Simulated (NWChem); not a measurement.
Molecule: trifluoromethane (CHF3); SMILES FC(F)F

Computed with NWChem. Pople sets run with spherical d functions. STO-3G and 3-21G are far too small for this property and stand as cheap habits. Geometry: optimised at PBE-D3(BJ)/def2-SVP. Vertical excitations in the gas phase; the lowest state need not have the same character in each row.

### Question
Order these runs by computing time, cheapest first, and give rough ratios: PBE0/6-31+G*, TDA; PBE0/def2-TZVP, TDA; PBE0/3-21G, TDA.

### Answer
PBE0/3-21G, TDA (1), PBE0/6-31+G*, TDA (4), PBE0/def2-TZVP, TDA (20). Ratios are rough, from one shared machine; the cheapest took around 13 core-seconds (rough). What differs between the cheapest and the dearest: lowest excitation, singlet (eV) 13.12 → 11.86; lowest state with f > 0.02, singlet (eV) 13.50 → 11.86; orbital gap (eV) 14.40 → 13.18.
